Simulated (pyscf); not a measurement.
7 gas-phase steps of one pattern: four-centre exchange on the singlet surface, Ge–O + H–H or H–H + O–Si or H–H + S–Si broken and Ge–H + H–O or H–O + H–Si or H–S + H–Si formed. Structures and frequencies: ωB97X-D3(BJ)/def2-SVP in PySCF. Electronic energies in kcal/mol, from the separated reactants; ΔE‡ and ΔE at ωB97M-D3(BJ)/def2-TZVP. Rows were drawn at random from the steps of this pattern with a verified saddle, stable references and no exit in the data more than 5 kcal/mol lower.

```tsv
row	step	ΔE	ΔE‡
1	HO–GeH₃ + H₂ -> GeH₄ + H₂O	-0.3	45.9
2	H₃Si–SH + H₂ → H₂S + SiH₄	+7.4	57.3
3	H₂B–O–SiH₃ + H₂ → H₂B–OH + SiH₄	+13.7	?
4	HO–SiH₃ + H₂ → SiH₄ + H₂O	+15.4	52.3
5	HO–SiH₂–I + H₂ → H₃Si–I + H₂O	+18.7	49.8
6	H₂N–SiH(OH)–Cl + H₂ → H₂N–SiH₂–Cl + H₂O	+22.5	55.9
7	H₃C–CH₂–N(CH₂–CH₃)–SiH₂–OH + H₂ → H₃C–CH₂–N(SiH₃)–CH₂–CH₃ + H₂O	+22.8	52.7
```

Question: Fit ΔE‡ = a + b·ΔE to the other rows and predict row 3.

Answer: Over the 6 complete rows the means are +14.4 (ΔE) and 52.3 (ΔE‡); least squares gives b = 0.19 and a = 49.6 kcal/mol, with residuals of 3.4 kcal/mol (root mean square; largest 6.3, row 2). For row 3: 49.6 + 0.19 × (+13.7) = 52.2 kcal/mol. The computed barrier is 54.9 kcal/mol, 2.7 over the line. The scatter is large against the spread of the barriers, so the line says little here. Each barrier is that of the saddle found. Elements up to Kr have no core potential and no relativistic terms here. Elements past Kr carry the def2 core potentials, without spin-orbit coupling.
